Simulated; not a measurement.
Consider the isomerisation: `C=NC(C)(N)F` → `CC(=N)C(N)F`.

Calculated with an electronic-structure code (gas phase, PBE0-D4/def2-TZVP geometries, no zero-point term in ΔE). CCSD(T)/CBS is the MP2 limit (def2-TZVPP, def2-QZVPP) plus CCSD(T) − MP2 in def2-TZVPP, frozen cores. Functionals use def2-TZVPP. Each species was taken in one conformer, which may not be the lowest.

`C=NC(C)(N)F`:

```xyz
13

C    -2.012   -0.082   -0.413
N    -0.883    0.472   -0.463
C     0.225   -0.073    0.281
C     1.321   -0.480   -0.676
N     0.707    0.860    1.254
F    -0.162   -1.207    0.991
H    -2.216   -0.990    0.159
H    -2.834    0.367   -0.971
H     2.171   -0.854   -0.106
H     1.629    0.375   -1.280
H     0.954   -1.261   -1.342
H     1.171    1.628    0.788
H    -0.071    1.245    1.777
```

`CC(=N)C(N)F`:

Cartesian coordinates in Å:
```
C 0.527 -1.691 0.471
C 0.608 -0.237 0.142
N 1.669 0.419 0.349
C -0.629 0.379 -0.497
N -0.660 1.776 -0.366
F -1.760 -0.242 0.068
H -0.225 -1.868 1.243
H 1.499 -2.039 0.814
H 0.215 -2.269 -0.404
H 1.537 1.386 0.046
H -0.659 0.115 -1.561
H -1.399 2.203 -0.906
H -0.724 2.068 0.600
```

(1) Is it downhill or uphill in electronic energy at CCSD(T)/CBS, and by how much? (Best estimate.)

(2) What do these levels give: r2SCAN, PBE0, CCSD/def2-TZVPP, CCSD(T)/def2-TZVPP, SCS-MP2/def2-QZVPP, CCSD/CBS(def2)? (Estimate.)

Largest T1 diagnostic among the species: 0.012.

## Answers

(1) The program gave: Downhill: ΔE = -21.2 kJ/mol.

(2) The program gave: r2SCAN -23.6, PBE0 -27.2, CCSD/def2-TZVPP -21.0, CCSD(T)/def2-TZVPP -20.9, SCS-MP2/def2-QZVPP -20.6, CCSD/CBS(def2) -21.2 kJ/mol.

Wall-clock times of runs on species here (13 atoms): PBE0-D4/def2-TZVPP single point (2 runs), 3.5 to 3.8 s each; MP2/def2-QZVPP single point (2 runs), 35 to 43 s each; PBE0-D4/def2-TZVP relaxation (2 runs), 49 to 66 s each; CCSD(T)/def2-TZVPP single point (2 runs), 6.7 to 7.3 min each. They ran on 4 threads of Arm Neoverse V1. The hosts were shared with other jobs. The program was a development build.
